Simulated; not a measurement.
A nudged elastic band was laid between two geometries of C₂H₄FNO (9 atoms, charge 0, multiplicity 1).

These are results of an electronic-structure code, RKS PBE-D4/cc-pVDZ, not measurements.

```yaml
movable_images: 7
climbing_image: yes
spring: 5.0 eV/Å²
optimiser: quadratic models (default)
start_path: through a guess of the saddle point
force_threshold: 0.05 eV/Å
iteration_limit: 60
end_points: relaxed
```

Image 0:

```xyz
9
Properties=species:S:1:pos:R:3
N 0.989 0.845 0.463
C 0.493 -0.300 -0.175
O -0.537 -1.197 0.513
C -0.925 -0.378 -0.537
F -1.714 0.712 -0.181
H 1.663 0.618 1.204
H 0.220 1.394 0.866
H 1.242 -0.899 -0.718
H -1.343 -0.842 -1.451
```

Image 8:

```xyz
9
Properties=species:S:1:pos:R:3
N 0.944 0.588 0.843
C 0.474 -0.336 -0.121
O -0.467 -1.364 0.384
C -0.945 -0.398 -0.504
F -1.761 0.575 0.061
H 0.206 1.269 1.074
H 1.764 1.096 0.494
H 1.257 -0.746 -0.783
H -1.381 -0.731 -1.465
```

(1) What changes between the two ends?

(2) What energy profile does the band end with?

(3) What is the geometry of the highest image?

(4) What are the harmonic wavenumbers there?

The band took 6 iterations and roughly 60 core-seconds.

## Answers

(1) No bond is made or broken. The dihedral H6–N1–C2–O3 goes from 75 to -75°.

(2) It converged. The highest image is number 4 of 0 to 8, 0.264 eV above the first end and 0.123 eV above the last; the last end lies 0.141 eV above the first. A vibrational analysis at the climbing image gives one clearly imaginary mode, 288i cm⁻¹: a first-order saddle point.

```tsv
image	path coordinate (Å)	energy (eV)	dihedral H6–N1–C2–O3 (°)
0	0.00	0.000	75
1	0.39	0.042	55
2	0.77	0.141	33
3	1.16	0.231	12
4	1.55	0.264	-8
5	1.91	0.241	-26
6	2.27	0.194	-43
7	2.64	0.155	-59
8	3.00	0.141	-75
```

(3) 
```xyz
9
Properties=species:S:1:pos:R:3
N 1.135 0.689 0.615
C 0.546 -0.317 -0.231
O -0.325 -1.279 0.436
C -0.914 -0.379 -0.463
F -1.678 0.616 0.108
H 0.690 0.589 1.540
H 0.820 1.615 0.283
H 1.238 -0.780 -0.959
H -1.423 -0.802 -1.347
```

(4) 288i, 223, 387, 525, 607, 788, 804, 904, 1022, 1058, 1086, 1138, 1216, 1255, 1303, 1400, 1577, 3032, 3066, 3363, 3445 cm⁻¹.

Run time: 60 s on 1 thread of Intel(R) Xeon(R) 6975P-C (Granite Rapids), on a shared host, peak memory 0.14 GiB.
